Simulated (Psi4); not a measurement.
# HNO3 (peroxynitrous acid): B3LYP/6-31G(d) (Cartesian functions)

What is the energy change on altering one bond length of HNO3 (peroxynitrous acid) at B3LYP/6-31G* (Cartesian functions)? 

The results are computed with Psi4 1.11.

2 further runs of the same task are left out: 2 set aside as unsound or not needed.

## 1. The molecule

The species is HNO3 (5 atoms), meant as a singlet with charge 0. As SMILES, `O=NOO`. Geometry: relaxed at PBE0-D4/def2-TZVP. This is one conformer, not always the lowest.

Bond lengths: O1–N2 1.180 Å, N2–O3 1.353 Å, O3–O4 1.401 Å, O4–H5 0.984 Å. Angles: O1–N2–O3 114.6°, N2–O3–O4 114.1°, O3–O4–H5 101.0°.

## 2. A single-point energy at B3LYP/6-31G(d) (Cartesian functions)

The input, calc.py:

```python
import psi4

psi4.set_memory('1600 MB')
psi4.set_num_threads(1)
psi4.set_output_file('psi4.out', False)

molecule = psi4.geometry("""
0 1
O      0.136350    -0.835310     0.979060
N     -0.871770    -0.628300     0.400790
O     -0.775090     0.288530    -0.589000
O      0.508600     0.826880    -0.747550
H      1.001920     0.348200    -0.043280
symmetry c1
no_reorient
no_com
""")

options = {'basis': '6-31G*', 'puream': False, 'e_convergence': 1e-09, 'd_convergence': 1e-08, 'scf_type': 'pk', 'dft_radial_points': 99, 'dft_spherical_points': 590}
psi4.set_options(options)

e_tot, wfn = psi4.energy("b3lyp", return_wfn=True)
psi4.oeprop(wfn, "QUADRUPOLE", "WIBERG_LOWDIN_INDICES", "LOWDIN_CHARGES")
print(f'total energy {e_tot:.8f} hartree = {e_tot * 27.211386:.5f} eV')
```

Run with:

```sh
python calc.py
```

psi4.out:

```text
Psi4 1.11 release

   => Loading Basis Set <=

    Name: 6-31G*
    Role: ORBITAL
    Keyword: BASIS

         ---------------------------------------------------------
                                   SCF
                              RKS Reference
                        1 Threads,   1525 MiB Core
         ---------------------------------------------------------

  ==> Geometry <==

    Molecular point group: c1
    Full point group: C1

    Geometry (in Angstrom), charge = 0, multiplicity = 1:

       Center              X                  Y                   Z               Mass
    ------------   -----------------  -----------------  -----------------  -----------------
         O            0.136350000000    -0.835310000000     0.979060000000    15.994914619570
         N           -0.871770000000    -0.628300000000     0.400790000000    14.003074004430
         O           -0.775090000000     0.288530000000    -0.589000000000    15.994914619570
         O            0.508600000000     0.826880000000    -0.747550000000    15.994914619570
         H            1.001920000000     0.348200000000    -0.043280000000     1.007825032230

  Running in c1 symmetry.

  Rotational constants: A =      0.66438  B =      0.27423  C =      0.19411 [cm^-1]
  Rotational constants: A =  19917.59461  B =   8221.12574  C =   5819.20740 [MHz]
  Nuclear repulsion =  124.505206358298807

  Charge       = 0
  Multiplicity = 1
  Electrons    = 32
  Nalpha       = 16
  Nbeta        = 16

  ==> Algorithm <==

  SCF Algorithm Type is PK.
  DIIS enabled.
  MOM disabled.
  Fractional occupation disabled.
  Guess Type is SAD.
  Energy threshold   = 1.00e-09
  Density threshold  = 1.00e-08
  Integral threshold = 1.00e-12

  ==> Primary Basis <==

  Basis Set: 6-31G*
    Blend: 6-31G*
    Number of shells: 26
    Number of basis functions: 62
    Number of Cartesian functions: 62
    Spherical Harmonics?: false
    Max angular momentum: 2

  ==> DFT Potential <==

   => LibXC <=

    Version 7.1.2

   => Composite Functional: B3LYP <=

    B3LYP Hyb-GGA Exchange-Correlation Functional

    Deriv               =              1
    GGA                 =           TRUE
    Meta                =          FALSE

    Exchange Hybrid     =           TRUE
    MP2 Hybrid          =          FALSE

   => Exchange Functionals <=

    0.0800   Slater exchange
    0.7200         Becke 88

   => Exact (HF) Exchange <=

    0.2000               HF

   => Correlation Functionals <=

    0.1900   Vosko, Wilk & Nusair (VWN5_RPA)
    0.8100   Lee, Yang & Parr

   => LibXC Density Thresholds  <==

    XC_HYB_GGA_XC_B3LYP:  1.00E-15

   => Molecular Quadrature <=

    Radial Scheme          =       TREUTLER
    Pruning Scheme         =           NONE
    Nuclear Scheme         =       TREUTLER

    Blocking Scheme        =         OCTREE
    BS radius alpha        =              1
    Pruning alpha          =              1
    Radial Points          =             99
    Spherical Points       =            590
    Total Points           =         275864
    Total Blocks           =           2058
    Max Points             =            256
    Max Functions          =             62
    Weights Tolerance      =       1.00E-15

  ==> Integral Setup <==

  Using in-core PK algorithm.
   Calculation information:
      Number of atoms:                   5
      Number of AO shells:              26
      Number of primitives:             64
      Number of atomic orbitals:        62
      Number of basis functions:        62

      Integral cutoff                 1.00e-12
      Number of threads:                 1

  Performing in-core PK
  Using 3816162 doubles for integral storage.
  We computed 60458 shell quartets total.
  Whereas there are 61776 unique shell quartets.

  ==> DiskJK: Disk-Based J/K Matrices <==

    J tasked:                  Yes
    K tasked:                  Yes
    wK tasked:                  No
    Memory [MiB]:              685
    Schwarz Cutoff:          1E-12

  Cached 100.0% of DFT collocation blocks in 0.449 [GiB].

  Minimum eigenvalue in the overlap matrix is 3.9420364835E-03.
  Reciprocal condition number of the overlap matrix is 6.5054304286E-04.
    Using symmetric orthogonalization.

  ==> Pre-Iterations <==

  SCF Guess: Superposition of Atomic Densities via on-the-fly atomic UHF (no occupation information).

   -------------------------
    Irrep   Nso     Nmo
   -------------------------
     A         62      62
   -------------------------
    Total      62      62
   -------------------------

  ==> Iterations <==

                        Total Energy        Delta E     RMS |[F,P]|

   @RKS iter SAD:  -280.45982029408469   -2.80460e+02   0.00000e+00
   @RKS iter   1:  -280.72494575604190   -2.65125e-01   8.78636e-03 ADIIS/DIIS
   @RKS iter   2:  -280.44300186006888    2.81944e-01   1.68132e-02 ADIIS/DIIS
   @RKS iter   3:  -280.80983646264787   -3.66835e-01   3.62417e-03 ADIIS/DIIS
   @RKS iter   4:  -280.82494457421569   -1.51081e-02   1.76245e-03 ADIIS/DIIS
   @RKS iter   5:  -280.82965254621843   -4.70797e-03   3.76616e-04 ADIIS/DIIS
   @RKS iter   6:  -280.82989337436317   -2.40828e-04   8.30963e-05 DIIS
   @RKS iter   7:  -280.82990053889216   -7.16453e-06   4.24951e-05 DIIS
   @RKS iter   8:  -280.82990303344877   -2.49456e-06   6.51093e-06 DIIS
   @RKS iter   9:  -280.82990310074541   -6.72966e-08   1.23525e-06 DIIS
   @RKS iter  10:  -280.82990310367728   -2.93187e-09   1.19910e-07 DIIS
   @RKS iter  11:  -280.82990310370735   -3.00702e-11   3.49296e-08 DIIS
   @RKS iter  12:  -280.82990310370900   -1.64846e-12   6.13628e-09 DIIS
  Energy and wave function converged.

  ==> Post-Iterations <==

   Electrons on quadrature grid:
      Ntotal   =   31.9999999035 ; deviation = -9.655e-08

    Orbital Energies [Eh]
    ---------------------

    Doubly Occupied:

       1A    -19.308137     2A    -19.254338     3A    -19.246614
       4A    -14.539720     5A     -1.287395     6A     -1.165253
       7A     -0.983192     8A     -0.711349     9A     -0.617080
      10A     -0.551630    11A     -0.548320    12A     -0.442691
      13A     -0.437492    14A     -0.436591    15A     -0.320025
      16A     -0.310738

    Virtual:

      17A     -0.095447    18A     -0.000907    19A      0.113747
      20A      0.153656    21A      0.330639    22A      0.599734
      23A      0.621232    24A      0.624297    25A      0.627613
      26A      0.689223    27A      0.770768    28A      0.814288
      29A      0.826623    30A      0.884523    31A      0.927961
      32A      0.959175    33A      0.977501    34A      1.087027
      35A      1.104930    36A      1.126993    37A      1.314388
      38A      1.321631    39A      1.409223    40A      1.437798
      41A      1.535587    42A      1.542925    43A      1.690619
      44A      1.753567    45A      1.780086    46A      1.797522
      47A      1.961218    48A      2.066909    49A      2.265605
      50A      2.306752    51A      2.359730    52A      2.434602
      53A      2.445177    54A      2.601256    55A      2.675119
      56A      2.784149    57A      2.897909    58A      2.981275
      59A      3.373917    60A      3.486221    61A      3.704628
      62A      3.905209

    Final Occupation by Irrep:
              A
    DOCC [    16 ]
    NA   [    16 ]
    NB   [    16 ]

  @RKS Final Energy:  -280.82990310370900

   => Energetics <=

    Nuclear Repulsion Energy =            124.5052063582988069
    One-Electron Energy =                -631.2617598575184275
    Two-Electron Energy =                 252.5072558764226756
    DFT Exchange-Correlation Energy =     -26.5806054809120411
    Empirical Dispersion Energy =           0.0000000000000000
    VV10 Nonlocal Energy =                  0.0000000000000000
    Total Energy =                       -280.8299031037090003

Computation Completed

Properties will be evaluated at   0.000000,   0.000000,   0.000000 [a0]

Properties computed using the SCF density matrix

 Multipole Moments:

 ------------------------------------------------------------------------------------
     Multipole            Electronic (a.u.)      Nuclear  (a.u.)        Total (a.u.)
 ------------------------------------------------------------------------------------

 L = 1.  Multiply by 2.5417464519 to convert [e a0] to [Debye]
 Dipole X            :         11.9122735          -11.6059231            0.3063505
 Dipole Y            :          3.3476035           -3.4187035           -0.0711001
 Dipole Z            :          0.3695543           -0.1845696            0.1849848
 Magnitude           :                                                    0.3648633

 ------------------------------------------------------------------------------------

	total time  =          6 seconds =       0.10 minutes

Properties will be evaluated at   0.000000,   0.000000,   0.000000 [a0]
OEProp: No title given, name of density matrix used for the following properties is 'SCF density'

 Multipole Moments:

 ------------------------------------------------------------------------------------
     Multipole            Electronic (a.u.)      Nuclear  (a.u.)        Total (a.u.)
 ------------------------------------------------------------------------------------

 L = 1.  Multiply by 2.5417464519 to convert [e a0] to [Debye]
 Dipole X            :         11.9122735          -11.6059231            0.3063505
 Dipole Y            :          3.3476035           -3.4187035           -0.0711001
 Dipole Z            :          0.3695543           -0.1845696            0.1849848
 Magnitude           :                                                    0.3648633

 L = 2.  Multiply by 1.3450342976 to convert [e a0^2] to [Debye ang]
 Quadrupole XX       :        -63.0256613           47.6664396          -15.3592218
 Quadrupole XY       :        -17.3376438           17.3095213           -0.0281225
 Quadrupole XZ       :          2.9977747           -2.8946648            0.1031099
 Quadrupole YY       :        -69.0476513           52.1459478          -16.9017035
 Quadrupole YZ       :         53.7068545          -52.2266802            1.4801743
 Quadrupole ZZ       :        -74.4655407           57.2826846          -17.1828561
 Traceless XX        :          5.8206231           -4.6985844            1.1220387
 Traceless YY        :         -0.2013668           -0.2190762           -0.4204430
 Traceless ZZ        :         -5.6192563            4.9176606           -0.7015957

 ------------------------------------------------------------------------------------
  Lowdin Charges: (a.u.)
   Center  Symbol    Alpha    Beta     Spin     Total
       1     O     4.09209  4.09209  0.00000 -0.18417
       2     N     3.42133  3.42133  0.00000  0.15734
       3     O     4.00667  4.00667  0.00000 -0.01333
       4     O     4.15078  4.15078  0.00000 -0.30157
       5     H     0.32913  0.32913  0.00000  0.34173

  Total alpha = 16.00000, Total beta = 16.00000, Total charge =  0.00000

  Wiberg Bond Indices using Orthogonal Lowdin Orbitals:

  Irrep: 1 Size: 5 x 5

                 1                   2                   3                   4                   5

    1     0.00000000000000     2.16698718422971     0.30857562293344     0.09352419970885     0.09866949905046
    2     2.16698718422971     0.00000000000000     1.41220491734701     0.16111751323844     0.01573274871333
    3     0.30857562293344     1.41220491734701     0.00000000000000     1.18511780542142     0.02829710452241
    4     0.09352419970885     0.16111751323844     1.18511780542142     0.00000000000000     0.79057138228078
    5     0.09866949905046     0.01573274871333     0.02829710452241     0.79057138228078     0.00000000000000

  Atomic Valences:

 #  #
 Irrep: 1
      1:    2.667756505922448
      2:    3.756042363528490
      3:    2.934195450224284
      4:    2.230330900649478
      5:    0.933270734566974
```

Standard output:

```text
total energy -280.82990310 hartree = -7641.77089 eV
```

Run time: 7.2 s. Hardware: 1 thread of Intel Xeon Platinum 8488C (Sapphire Rapids), shared host; peak memory 0.71 GiB.

(Part 1 of 2 ends here.)
